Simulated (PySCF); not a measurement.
# HS (SMILES [SH]) at NEVPT2(3,3)/6-31G(d) (spherical functions)

What is the energy change on altering one bond length of HS at NEVPT2(3,3)/6-31G* (spherical functions)? The job is set up through a Python script.

Program for the calculation: PySCF 2.14.0.

11 further runs of the same task are left out: 11 set aside as unsound or not needed.

## 1. The molecule

HS has 2 atoms, charge 0, and is taken as a doublet. As SMILES, `[SH]`. Geometry: relaxed at GFN2-xTB.

Bond lengths: S1–H2 1.330 Å.

## 2. The energy at NEVPT2(3,3)/6-31G(d) (spherical functions)

run.py

```python
import numpy
from pyscf import gto, scf, mp, mcscf, mrpt

mol = gto.Mole()
mol.atom = [
    ('S', (0.568010, -0.185670, 0.292090)),
    ('H', (-0.568010, 0.185670, -0.292090)),
]
mol.max_memory = 1860
mol.basis = '6-31g*'
mol.verbose = 3
mol.charge = 0
mol.spin = 1
mol.build()

mf = scf.ROHF(mol)
mf.conv_tol = 1e-10
mf.kernel()
if not mf.converged:
    mf = mf.newton().run(mf.mo_coeff, mf.mo_occ)

pt = mp.MP2(scf.addons.convert_to_uhf(mf)).run()
noons, natorbs = mcscf.addons.make_natural_orbitals(pt)
print('natural occupations', numpy.round(noons[:40], 4))
cas = mcscf.CASSCF(mf, 3, 3)
cas.fix_spin_(ss=0.75)
cas.natorb = True
cas.kernel(natorbs)
e_pt2 = mrpt.NEVPT(cas).kernel()
energy = cas.e_tot + e_pt2
print('E(%s) = %.9f' % ('NEVPT2', energy))
```

On the command line:

```bash
$ OMP_NUM_THREADS=1 python run.py
```

What it wrote:

```text
converged SCF energy = -398.059101378517
E(UMP2) = -398.163375687945  E_corr = -0.104274309427767
E(SCS-UMP2) = -398.164731410268  E_corr = -0.105630031750364
natural occupations [2.0000e+00 1.9999e+00 1.9998e+00 1.9998e+00 1.9998e+00 1.9833e+00
 1.9747e+00 1.9720e+00 9.9460e-01 1.9400e-02 9.3000e-03 7.8000e-03
 7.7000e-03 7.6000e-03 6.4000e-03 6.3000e-03 5.0000e-03 4.2000e-03
 1.8000e-03 4.0000e-04]
CASSCF energy = -398.075896809782
CASCI E = -398.075896809782  E(CI) = -3.07202899983832  S^2 = 0.7500000
Sr    (-1)',   E = -0.00172445323566
Si    (+1)',   E = -0.00044318546704
Sijrs (0)  ,   E = -0.02723811432788
Sijr  (+1) ,   E = -0.01012369433331
Srsi  (-1) ,   E = -0.02567665165765
Srs   (-2) ,   E = -0.00772098110757
Sij   (+2) ,   E = -0.00076184532297
Sir   (0)' ,   E = -0.01827793266092
Nevpt2 Energy = -0.091966858112987
E(NEVPT2) = -398.167863668
```

Run time: 1 s. Hardware: 1 thread of Arm Neoverse V1, shared host; peak memory 0.12 GiB.

## 3. The distorted shape at the same level

job.py

```python
import numpy
from pyscf import gto, scf, mp, mcscf, mrpt

molecule = gto.M(
    atom=[
    ('S', (1.136061, -0.371353, 0.584201)),
    ('H', (-0.568010, 0.185670, -0.292090)),
],
    max_memory=1860,
    basis='6-31g*',
    spin=1,
    verbose=3,
)

mf = scf.ROHF(molecule)
mf.conv_tol = 1e-10
mf.kernel()
if not mf.converged:
    mf = mf.newton().run(mf.mo_coeff, mf.mo_occ)

pt = mp.MP2(scf.addons.convert_to_uhf(mf)).run()
noons, natorbs = mcscf.addons.make_natural_orbitals(pt)
print('natural occupations', numpy.round(noons[:40], 4))
cas = mcscf.CASSCF(mf, 3, 3)
cas.fix_spin_(ss=0.75)
cas.natorb = True
cas.kernel(natorbs)
e_pt2 = mrpt.NEVPT(cas).kernel()
energy = cas.e_tot + e_pt2
print('Final energy', energy)
```

On the command line:

```bash
$ OMP_NUM_THREADS=1 python job.py
```

What it wrote:

```text
converged SCF energy = -397.968042802639
E(UMP2) = -398.084621940406  E_corr = -0.116579137767686
E(SCS-UMP2) = -398.088356843126  E_corr = -0.12031404048774
natural occupations [2.0000e+00 1.9999e+00 1.9998e+00 1.9998e+00 1.9998e+00 1.9794e+00
 1.9737e+00 1.9399e+00 9.9410e-01 5.5800e-02 1.0600e-02 7.5000e-03
 7.5000e-03 7.4000e-03 6.2000e-03 5.7000e-03 5.1000e-03 4.5000e-03
 2.7000e-03 6.0000e-04]
CASSCF energy = -398.015425956719
CASCI E = -398.015425956719  E(CI) = -2.48988083145139  S^2 = 0.7500000
Sr    (-1)',   E = -0.00123672379956
Si    (+1)',   E = -0.00018960981857
Sijrs (0)  ,   E = -0.02691525800719
Sijr  (+1) ,   E = -0.01113993313364
Srsi  (-1) ,   E = -0.02526405660188
Srs   (-2) ,   E = -0.00494304460653
Sij   (+2) ,   E = -0.00064763864462
Sir   (0)' ,   E = -0.02082740798717
Nevpt2 Energy = -0.091163672599170
Final energy -398.10658962931774
```

Run time: 0.93 s. Hardware: 1 thread of Arm Neoverse V1, shared host; peak memory 0.12 GiB.

## 4. Results

Level: NEVPT2(3,3)/6-31G* (spherical functions).

| quantity | value |
| --- | --- |
| first shape: total energy | -398.16786 Eh |
| first shape: dipole moment (Hartree–Fock density) | 1.08 D |
| distorted shape: total energy | -398.10659 Eh |
| distorted shape: dipole moment (Hartree–Fock density) | 0.71 D |
| energy change with the S1–H2 bond stretched from 1.330 to 1.995 Å | 1.667 eV |

What this shows: With the S1–H2 bond stretched from 1.330 to 1.995 Å the energy rises by 1.67 eV (161 kJ/mol). The first shape isn't relaxed at this level, so the change isn't measured from a minimum.
